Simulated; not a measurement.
Born–Oppenheimer molecular dynamics of C3H5ClO (10 atoms, charge 0, multiplicity 1). It starts at the highest image of a converged band. Of that band: Neighbouring images differ by up to 4.2 eV, so the band resolves the path poorly. A vibrational analysis at the climbing image gives one clearly imaginary mode, 3572i cm⁻¹: a first-order saddle point. Another band between the same ends, with other settings, climbed to 3.16 eV only, so this may not be the lowest route.

All numbers below come from RKS PBE-D4/STO-3G.

* ensemble: NVE (velocity Verlet)
* time step: 0.5 fs
* steps asked: 180
* starting velocities drawn for: 300 K
* seed: 9753

Frames 2.5 fs apart, positions in Å, forces in eV/Å.

Velocities at 50.0 fs (Å/ps):

```
C 1.44 -4.53 -0.96
C -13.45 -10.77 -1.22
O 5.99 -3.17 -2.47
C -6.86 16.58 -4.07
Cl 3.52 -2.59 2.64
H 1.02 5.90 -23.42
H -18.70 73.20 75.61
H -9.71 33.89 11.42
H 37.70 -4.64 -3.20
H -4.22 17.88 -39.83
```

```xyz
10
Properties=species:S:1:pos:R:3:forces:R:3 time_fs=50.0 energy_less_start_eV=-1.064 T=1332
C -0.534 -0.421 1.075 -3.52 0.58 2.19
C 0.222 -0.105 0.036 3.09 -2.43 -0.33
O 1.149 -1.117 -0.455 0.60 -1.08 2.26
C 0.278 0.839 -1.105 -2.24 5.16 -2.28
Cl -1.507 1.371 -1.566 -0.59 -0.54 -0.10
H -1.507 0.118 1.050 0.38 0.28 0.96
H -0.499 -1.283 1.816 0.46 0.78 -1.33
H 1.088 -1.825 0.367 0.32 1.00 -1.64
H 0.540 2.308 -1.212 0.73 -5.92 0.89
H 0.520 0.003 -1.859 0.78 2.17 -0.61
10
Properties=species:S:1:pos:R:3:forces:R:3 time_fs=52.5 energy_less_start_eV=-2.452 T=2667
C -0.541 -0.430 1.079 -4.07 1.81 1.94
C 0.197 -0.137 0.030 4.27 -1.35 -2.42
O 1.164 -1.126 -0.457 -0.03 1.31 0.73
C 0.256 0.891 -1.121 -1.26 2.03 -2.00
Cl -1.499 1.364 -1.559 -0.96 -0.04 -0.20
H -1.492 0.142 1.020 0.26 0.41 0.86
H -0.528 -1.089 1.967 0.77 -0.49 -0.91
H 1.076 -1.728 0.359 0.51 -1.26 0.36
H 0.650 2.123 -1.193 0.08 -4.67 0.97
H 0.529 0.118 -1.962 0.44 2.25 0.67
10
Properties=species:S:1:pos:R:3:forces:R:3 time_fs=55.0 energy_less_start_eV=-2.808 T=3019
C -0.567 -0.430 1.091 -2.19 2.31 0.04
C 0.193 -0.176 0.013 2.98 -0.39 -2.30
O 1.180 -1.130 -0.457 -0.21 1.73 0.20
C 0.225 0.949 -1.146 -5.89 -9.88 -0.43
Cl -1.492 1.357 -1.553 -0.94 0.87 -0.20
H -1.464 0.191 1.041 -0.33 0.70 0.55
H -0.513 -0.920 2.064 0.82 -1.11 -0.42
H 1.093 -1.699 0.367 0.61 -1.83 0.96
H 0.789 1.723 -1.116 5.03 7.44 1.44
H 0.565 0.357 -2.033 0.12 0.15 0.17
10
Properties=species:S:1:pos:R:3:forces:R:3 time_fs=57.5 energy_less_start_eV=-2.867 T=3060
C -0.603 -0.419 1.104 -0.10 2.26 -1.30
C 0.203 -0.217 -0.015 -0.18 0.22 -0.55
O 1.195 -1.129 -0.454 0.22 -0.86 2.21
C 0.174 0.972 -1.173 3.92 -2.85 2.36
Cl -1.487 1.352 -1.547 -2.14 1.88 -0.24
H -1.452 0.278 1.095 -0.12 0.32 0.24
H -0.450 -0.814 2.130 0.57 -0.84 -0.97
H 1.147 -1.764 0.414 0.60 0.39 -1.52
H 1.131 1.603 -0.954 -2.57 1.05 0.77
H 0.608 0.605 -2.101 -0.20 -1.57 -1.00
10
Properties=species:S:1:pos:R:3:forces:R:3 time_fs=60.0 energy_less_start_eV=-1.230 T=1492
C -0.640 -0.396 1.111 1.42 2.11 -2.06
C 0.213 -0.257 -0.046 -2.72 1.28 1.07
O 1.211 -1.131 -0.445 1.07 -1.62 1.34
C 0.138 0.974 -1.191 8.99 -2.61 2.26
Cl -1.486 1.349 -1.542 -3.55 2.28 -0.21
H -1.445 0.383 1.163 0.50 -0.44 -0.05
H -0.354 -0.757 2.139 0.05 -0.56 -1.34
H 1.234 -1.815 0.385 0.13 0.88 -1.25
H 1.383 1.603 -0.745 -5.09 -0.31 -0.86
H 0.637 0.772 -2.208 -0.81 -1.00 1.09
10
Properties=species:S:1:pos:R:3:forces:R:3 time_fs=62.5 energy_less_start_eV=-1.114 T=1380
C -0.671 -0.363 1.107 2.87 1.37 -2.91
C 0.209 -0.291 -0.072 -3.53 1.68 1.77
O 1.231 -1.137 -0.431 1.08 0.33 -1.55
C 0.144 0.964 -1.196 8.38 -2.13 2.32
Cl -1.491 1.351 -1.537 -3.32 2.11 0.05
H -1.412 0.464 1.228 0.40 -0.48 -0.26
H -0.254 -0.736 2.073 -0.36 -0.56 -0.71
H 1.330 -1.826 0.295 -0.15 -0.83 1.36
H 1.339 1.587 -0.584 -4.89 -0.41 -1.79
H 0.622 0.875 -2.258 -0.48 -1.07 1.73
10
Properties=species:S:1:pos:R:3:forces:R:3 time_fs=65.0 energy_less_start_eV=-2.685 T=2887
C -0.687 -0.324 1.089 3.95 0.13 -3.34
C 0.189 -0.316 -0.089 -2.65 1.24 1.55
O 1.255 -1.144 -0.421 0.63 0.37 -1.33
C 0.192 0.944 -1.190 3.04 -1.48 3.64
Cl -1.501 1.356 -1.532 -1.75 1.48 0.33
H -1.357 0.521 1.279 -0.20 0.08 -0.27
H -0.175 -0.749 1.966 -0.61 -0.64 0.16
H 1.417 -1.873 0.269 -0.57 -0.28 1.14
H 1.010 1.549 -0.529 -2.73 0.36 -1.78
H 0.584 0.913 -2.218 0.88 -1.25 -0.10
10
Properties=species:S:1:pos:R:3:forces:R:3 time_fs=67.5 energy_less_start_eV=-2.639 T=2861
C -0.683 -0.283 1.054 3.77 -0.59 -2.11
C 0.155 -0.336 -0.099 -0.32 1.10 0.37
O 1.281 -1.149 -0.417 0.12 -0.95 0.54
C 0.251 0.912 -1.169 -5.61 -6.73 -1.43
Cl -1.514 1.364 -1.526 -0.53 0.42 -0.01
H -1.311 0.578 1.313 -0.20 -0.04 -0.35
H -0.134 -0.799 1.864 -1.06 -0.42 0.40
H 1.468 -1.931 0.305 -1.12 1.53 -0.51
H 0.557 1.574 -0.532 3.18 6.37 4.13
H 0.597 0.881 -2.179 1.77 -0.68 -1.02
10
Properties=species:S:1:pos:R:3:forces:R:3 time_fs=70.0 energy_less_start_eV=-2.553 T=2762
C -0.662 -0.245 1.010 2.17 -0.96 0.66
C 0.121 -0.349 -0.108 2.64 1.18 -1.70
O 1.307 -1.157 -0.410 -1.10 -0.11 0.52
C 0.288 0.857 -1.146 -4.16 2.56 3.43
Cl -1.528 1.372 -1.520 -0.68 -0.38 -0.87
H -1.275 0.630 1.326 0.14 -0.65 -0.59
H -0.156 -0.873 1.785 -1.38 0.03 0.33
H 1.457 -1.911 0.321 -0.86 0.87 -0.13
H 0.240 1.849 -0.406 2.43 -2.47 -2.53
H 0.705 0.807 -2.186 0.80 -0.07 0.87
10
Properties=species:S:1:pos:R:3:forces:R:3 time_fs=72.5 energy_less_start_eV=-1.281 T=1542
C -0.629 -0.212 0.969 0.34 -1.78 3.17
C 0.099 -0.357 -0.124 4.96 0.86 -3.30
O 1.329 -1.165 -0.403 -2.21 1.57 -0.77
C 0.304 0.811 -1.110 -3.62 5.05 1.34
Cl -1.544 1.380 -1.516 -0.43 -0.67 -1.20
H -1.234 0.648 1.306 -0.09 -0.34 -0.55
H -0.257 -0.946 1.726 -1.16 0.32 0.31
H 1.396 -1.846 0.337 -0.30 -0.99 1.44
H 0.071 2.028 -0.388 3.13 -4.24 -2.55
H 0.860 0.728 -2.146 -0.61 0.21 2.12
10
Properties=species:S:1:pos:R:3:forces:R:3 time_fs=75.0 energy_less_start_eV=-2.018 T=2250
C -0.595 -0.189 0.943 -0.48 -2.83 3.63
C 0.102 -0.361 -0.157 5.10 0.28 -2.20
O 1.344 -1.169 -0.397 -2.47 0.01 0.80
C 0.302 0.790 -1.067 -3.02 5.86 -0.30
Cl -1.560 1.386 -1.514 -0.17 -0.84 -1.38
H -1.199 0.649 1.253 -0.64 0.56 -0.33
H -0.426 -1.001 1.686 -0.56 0.44 0.22
H 1.315 -1.823 0.419 0.06 0.05 -0.15
H 0.087 1.959 -0.519 3.15 -3.95 -1.35
H 0.983 0.661 -1.990 -0.97 0.43 1.07
10
Properties=species:S:1:pos:R:3:forces:R:3 time_fs=77.5 energy_less_start_eV=-2.277 T=2491
C -0.563 -0.179 0.934 -1.17 -2.59 2.59
C 0.129 -0.363 -0.199 3.21 -0.21 1.43
O 1.349 -1.172 -0.389 -2.33 -1.31 1.93
C 0.285 0.795 -1.027 -2.50 -4.14 -5.35
Cl -1.576 1.391 -1.514 0.66 -0.81 -1.12
H -1.198 0.677 1.179 -0.24 0.20 -0.51
H -0.629 -1.029 1.657 0.15 0.56 -0.04
H 1.239 -1.799 0.495 0.52 0.80 -1.63
H 0.281 1.702 -0.709 1.74 7.37 4.13
H 1.054 0.617 -1.778 -0.06 0.13 -1.44
```

Of the whole run (90 fs, mean temperature of the second half 2306 K): The conserved energy stayed within 4.1 meV per atom of its start (net change 1.8 meV per atom), so there is no drift, though single steps change it by up to 46 meV in the whole system, a sign of fast motions only just resolved. The kinetic energy rose, since the run started high on the potential surface and went downhill. A run of 0.09 ps of so small a system gives no equilibrium averages. The orbitals stay closed-shell, which can raise the energy where a bond breaks towards radicals; this wasn't checked here. Limits of this set-up: minimal basis.

Run time: 8.3 min on 1 thread of Intel(R) Xeon(R) Platinum 8259CL CPU @ 2.50GHz (Skylake/Cascade Lake) (shared host), peak memory 0.1 GiB.
